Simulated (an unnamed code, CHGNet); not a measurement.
Polycrystal shear modulus (GPa) of solids drawn from the class of elemental solids other than molecular ones, at two levels: the machine-learned potential CHGNet-r²SCAN (trained on r²SCAN data), and r²SCAN (PAW; the unnamed code).

```
solid   CHGNet-r²SCAN  r²SCAN  shift (%)
------  -------------  ------  ---------
hcp Sc           9.20    27.6       +200
fcc Al           15.9    35.5       +123
bcc K            1.93    1.23        -36
fcc Ag           18.5    29.8        +61
bcc Na           2.97    3.06       +3.0
hcp Tl           3.32    4.10        +23
hcp Be           39.6     173       +337
fcc Ca           3.88    9.46       +144
hcp Zr           9.01    40.9       +354
fcc Ir           47.3     239       +405
```

The shifts run from -36 % to +405 %, with a median of +134 %.

Over all 10 rows r²SCAN is the larger in 9.

The unnamed code's runs of these crystals have no spin polarisation. Meta-GGA and hybrid levels favour moments, which can bear on hcp Sc.

Spin–orbit coupling is left out, also for the solids with elements from indium on (hcp Tl, fcc Ir); its size isn't shown.

Each level is taken at its own relaxed cell, save bcc Na under CHGNet-r²SCAN, whose cell stayed at its starting value. The unnamed code's density-functional and Hartree–Fock values are scalar-relativistic unless marked +SOC, with PAW data made under PBE.
